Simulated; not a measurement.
Born–Oppenheimer molecular dynamics of CH$_{2}$ClSi (5 atoms, charge 0, multiplicity 2). It starts from a relaxed structure.

The calculation used UKS PBE0-D4/def2-SVP.

```json
{
  "ensemble": "NVT, Langevin thermostat",
  "time step": "0.5 fs",
  "steps asked": "150",
  "set temperature": "1000 K",
  "friction": "0.01 /fs",
  "seed": "251143"
}
```

Frames 0.5 fs apart, positions in Å, forces in eV/Å.

Velocities at 40.0 fs (Å/ps):

```
Si 1.68 1.38 -2.31
C 14.73 -1.17 8.75
Cl 0.89 5.79 1.08
H 19.28 -1.13 10.57
H -34.71 22.53 30.09
```

```xyz
5
Properties=species:S:1:pos:R:3:forces:R:3 time_fs=40.0 energy_less_start_eV=0.141 T=658
Si -0.032 0.523 -0.477 0.63 -0.13 1.02
C 0.686 -0.328 0.869 -0.47 -1.04 -0.81
Cl 0.892 -1.933 1.413 -0.11 1.10 -0.21
H -0.778 -0.012 -1.659 0.13 -0.04 0.23
H 0.258 1.967 -0.366 -0.18 0.12 -0.23
5
Properties=species:S:1:pos:R:3:forces:R:3 time_fs=40.5 energy_less_start_eV=0.145 T=751
Si -0.031 0.524 -0.479 0.81 -0.01 1.32
C 0.694 -0.328 0.873 -0.59 -0.83 -0.99
Cl 0.892 -1.930 1.413 -0.07 0.98 -0.17
H -0.767 -0.012 -1.654 0.05 -0.10 0.10
H 0.241 1.979 -0.351 -0.20 -0.04 -0.25
5
Properties=species:S:1:pos:R:3:forces:R:3 time_fs=41.0 energy_less_start_eV=0.153 T=737
Si -0.030 0.525 -0.480 1.00 0.15 1.63
C 0.702 -0.329 0.877 -0.70 -0.61 -1.17
Cl 0.893 -1.927 1.414 -0.04 0.83 -0.13
H -0.757 -0.009 -1.648 -0.04 -0.17 -0.06
H 0.224 1.990 -0.335 -0.21 -0.20 -0.28
5
Properties=species:S:1:pos:R:3:forces:R:3 time_fs=41.5 energy_less_start_eV=0.164 T=745
Si -0.027 0.526 -0.480 1.17 0.31 1.93
C 0.709 -0.330 0.881 -0.80 -0.40 -1.32
Cl 0.893 -1.923 1.414 0.00 0.68 -0.08
H -0.746 -0.007 -1.640 -0.14 -0.25 -0.22
H 0.207 2.001 -0.317 -0.22 -0.35 -0.31
5
Properties=species:S:1:pos:R:3:forces:R:3 time_fs=42.0 energy_less_start_eV=0.178 T=762
Si -0.025 0.526 -0.479 1.32 0.45 2.20
C 0.716 -0.332 0.884 -0.90 -0.18 -1.46
Cl 0.893 -1.919 1.415 0.04 0.52 -0.03
H -0.736 -0.005 -1.633 -0.24 -0.32 -0.38
H 0.190 2.010 -0.300 -0.23 -0.47 -0.34
5
Properties=species:S:1:pos:R:3:forces:R:3 time_fs=42.5 energy_less_start_eV=0.194 T=785
Si -0.023 0.527 -0.479 1.45 0.58 2.45
C 0.723 -0.334 0.887 -0.98 0.05 -1.59
Cl 0.893 -1.915 1.416 0.08 0.34 0.03
H -0.725 -0.003 -1.627 -0.33 -0.39 -0.53
H 0.170 2.019 -0.285 -0.22 -0.58 -0.36
5
Properties=species:S:1:pos:R:3:forces:R:3 time_fs=43.0 energy_less_start_eV=0.211 T=717
Si -0.021 0.529 -0.477 1.56 0.71 2.68
C 0.729 -0.336 0.889 -1.06 0.28 -1.71
Cl 0.894 -1.911 1.417 0.12 0.15 0.09
H -0.712 -0.001 -1.623 -0.41 -0.45 -0.67
H 0.151 2.028 -0.270 -0.21 -0.69 -0.39
5
Properties=species:S:1:pos:R:3:forces:R:3 time_fs=43.5 energy_less_start_eV=0.229 T=717
Si -0.018 0.530 -0.476 1.66 0.82 2.90
C 0.735 -0.338 0.890 -1.13 0.51 -1.82
Cl 0.894 -1.907 1.418 0.15 -0.03 0.14
H -0.699 0.001 -1.618 -0.49 -0.51 -0.82
H 0.132 2.035 -0.256 -0.19 -0.78 -0.41
5
Properties=species:S:1:pos:R:3:forces:R:3 time_fs=44.0 energy_less_start_eV=0.246 T=691
Si -0.016 0.532 -0.475 1.73 0.88 3.07
C 0.740 -0.340 0.892 -1.19 0.72 -1.91
Cl 0.894 -1.902 1.419 0.18 -0.22 0.20
H -0.686 0.001 -1.614 -0.56 -0.57 -0.94
H 0.112 2.040 -0.243 -0.17 -0.82 -0.42
5
Properties=species:S:1:pos:R:3:forces:R:3 time_fs=44.5 energy_less_start_eV=0.258 T=699
Si -0.014 0.533 -0.473 1.77 0.87 3.18
C 0.746 -0.342 0.893 -1.25 0.96 -2.01
Cl 0.894 -1.897 1.420 0.22 -0.42 0.27
H -0.675 -0.001 -1.613 -0.59 -0.59 -1.01
H 0.094 2.041 -0.231 -0.15 -0.82 -0.43
5
Properties=species:S:1:pos:R:3:forces:R:3 time_fs=45.0 energy_less_start_eV=0.267 T=681
Si -0.012 0.535 -0.472 1.77 0.81 3.24
C 0.750 -0.344 0.894 -1.31 1.20 -2.10
Cl 0.894 -1.892 1.421 0.25 -0.63 0.34
H -0.663 -0.005 -1.613 -0.59 -0.60 -1.04
H 0.077 2.039 -0.219 -0.13 -0.78 -0.44
5
Properties=species:S:1:pos:R:3:forces:R:3 time_fs=45.5 energy_less_start_eV=0.270 T=604
Si -0.010 0.536 -0.470 1.75 0.69 3.25
C 0.754 -0.346 0.895 -1.35 1.43 -2.19
Cl 0.894 -1.887 1.422 0.29 -0.85 0.41
H -0.651 -0.012 -1.613 -0.58 -0.59 -1.03
H 0.060 2.034 -0.209 -0.11 -0.69 -0.44
```

Of the whole run (75 fs, mean temperature of the second half 622 K): The mean temperature of the second half is 38 % below the set value. A run of 0.075 ps of so small a system gives no equilibrium averages.

The run took 6.5 min on 1 thread of Arm Neoverse V1, on a shared host, peak memory 0.14 GiB.
